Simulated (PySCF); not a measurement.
Mapped SMILES: `[CH3:1][CH2:2][N:3]=[C:4]=[O:5]`. Each H is labelled by its parent atom.

GIAO PBE0/pcSseg-1 shifts (PySCF 2.14.0 with density-fitted response routines, gas phase, non-relativistic, equivalent atoms averaged), each against references optimised in the same way as the molecule (TMS, NH3, H2O).

On the GFN2-xTB geometry: C4 124.0, C2 38.9, C1 21.3, N3 46.6, O5 135.1, H(C2) 3.40, H(C1) 1.35 ppm.

What changes on the PBE0-D3(BJ)/def2-SVP geometry?

## Answers


```
atoms  δ (ppm)  change
   C4    123.8    -0.2
   C2     38.2    -0.7
   C1     20.1    -1.2
   N3     47.0    +0.4
   O5    137.0    +1.9
H(C2)     3.20   -0.20
H(C1)     1.30   -0.05
```

Bonds between heavy atoms that differ most (equivalent bonds averaged): C4–O5 1.160 → 1.173 Å, N3–C4 1.186 → 1.196 Å, C2–N3 1.419 → 1.425 Å, C1–C2 1.525 → 1.519 Å. Mean change of bonds to hydrogen: C–H +0.011 Å.

Of two timed runs behind this (PBE0/pcSseg-1 NMR shielding; inputs of 10 atoms), the shorter needed 9.1 s of wall time and the longer 14 s, on one thread of Arm Neoverse V1 (where recorded). Some hosts were shared, so the times are rough.
